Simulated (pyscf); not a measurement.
## Substitution at C: `[F][C]([F])([F])[C]([F])([F])[F]` + `[Cl]` [doublet] -> `[F][C]([F])([F])[Cl]` + `[F][C]([F])[F]` [doublet]

Gas phase, doublet surface, charge 0. Bonds broken: C2–C5. Bonds formed: C2–Cl9. PySCF, gas phase, ωB97X-D3(BJ)/def2-SVP geometries.

Transition state (Å):

```xyz
9

F      0.4938     0.6817     0.4298
C     -0.7910     0.3785     0.3517
F     -1.2243    -0.7867     0.8017
F     -1.6501     1.2599    -0.1312
C     -0.5268    -0.3795    -1.4339
F     -0.0778     0.5889    -2.1881
F      0.3431    -1.3459    -1.3004
F     -1.6928    -0.8153    -1.8321
Cl    -1.1020     1.2814     2.4759
```

One imaginary mode, 2496i cm⁻¹; descent along it reached the two sides named. That is far too high for an ordinary barrier crossed by atoms as heavy as C, F and Cl. It suggests that two electronic states nearly cross here, and ⟨S²⟩ is 0.81 instead of 0.75, so the mode's value isn't to be trusted and the single-determinant barriers below are uncertain.

```
bond    change  reactant side (Å)  saddle  product side
------  ------  -----------------  ------  ------------
C2–C5   breaks              1.544   1.958           3.4
C2–Cl9   forms                3.5   2.329         1.754
```

Electronic energies relative to the separated reactants (eV):

| level | barrier | reaction energy | reverse barrier |
|---|---|---|---|
| ωB97X-D3(BJ)/def2-TZVP | 3.85 | +0.41 | 3.44 |
| B3LYP-D3(BJ)/def2-TZVP | 3.43 | +0.37 | 3.06 |
| PBE0-D3(BJ)/def2-TZVP | 3.49 | +0.31 | 3.18 |
| M06-2X/def2-TZVP | 3.74 | +0.47 | 3.27 |
| ωB97M-D3(BJ)/def2-TZVP | 3.81 | +0.46 | 3.35 |
| HF/def2-TZVP | 5.12 | +0.77 | 4.36 |

With ωB97M-D3(BJ)/def2-TZVP energies and thermal terms (ideal gas, 1 atm, RRHO with modes under 100 cm⁻¹ raised to 100, one conformer, R ln 2 for chiral ones without a mode under 150 cm⁻¹), in eV:

```csv
T (K),ΔH‡,ΔG‡,ΔH,ΔG
298,3.73,4.04,+0.39,+0.20
600,3.74,4.34,+0.36,+0.01
900,3.74,4.64,+0.33,-0.15
1200,3.74,4.94,+0.29,-0.31
```

This is the saddle that the search found; another between the same sides may lie lower. The angle at the attacked C is 180°. Left out: orbital degeneracy and the spin-orbit lowering of Cl.
